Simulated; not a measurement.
## High-frequency dielectric constant of zinc-blende BAs at several levels of theory

No measured value is used here.

| level (code) | value | cell (Å³/atom) |
|---|---|---|
| LDA | 9.66 ± 0.03 | 13.25 |
| PBE | 9.86 ± 0.03 | 13.90 |
| PBEsol | 9.87 ± 0.03 | 13.55 |
| PBE-D3(BJ) | 9.74 ± 0.03 | 13.52 |
| r²SCAN | 9.31 | 13.68 |

A ± on a computed value is a rough bar: the spread of its extrapolation, a floor set from checks against published values, or a statistical error. Each level is taken at its own relaxed cell. Cutoffs and k meshes differ between the levels. The program's density-functional and Hartree–Fock values are scalar-relativistic unless marked +SOC, with PAW data made under PBE.

The program is an electronic-structure code.
